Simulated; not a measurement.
We consider 2H MoSe2, described by r²SCAN (plane waves, PAW).

Numerical settings: plane-wave cutoff 600 eV, 12×12×4 k mesh (along the axes of the cell as run), no spin polarisation, scalar-relativistic PAW data made under PBE.

Computed at the level's own relaxed cell.

```yaml
crystal:
  lattice:
    - [3.32031, 0.00000, 0.00000]
    - [-1.66015, 2.87547, 0.00000]
    - [0.00000, 0.00000, 13.64011]
  atoms:
    - { symbol: Mo, position: [0.66667, 0.33333, 0.75000] }
    - { symbol: Mo, position: [0.33333, 0.66667, 0.25000] }
    - { symbol: Se, position: [0.66667, 0.33333, 0.37125] }
    - { symbol: Se, position: [0.33333, 0.66667, 0.87125] }
    - { symbol: Se, position: [0.33333, 0.66667, 0.62875] }
    - { symbol: Se, position: [0.66667, 0.33333, 0.12875] }
```

Give the elastic tensor (Voigt notation, GPa, ions relaxed, in the Cartesian axes of the cell as printed).


```
  172.1    42.8     5.2     0.0     0.0     0.0
   42.8   172.1     5.2     0.0     0.0     0.0
    5.2     5.2    20.5     0.0     0.0     0.0
    0.0     0.0     0.0     7.7     0.0     0.0
    0.0     0.0     0.0     0.0     7.7     0.0
    0.0     0.0     0.0     0.0     0.0    64.7
```

Note: the cell comes from a level without a dispersion term, which matters for the spacing of layers, chains or molecules; the cell has widely spaced layers and the level no dispersion term, so their spacing and the moduli can rest on weak binding.

Computed values are for the static lattice.

The program is a first-principles code.
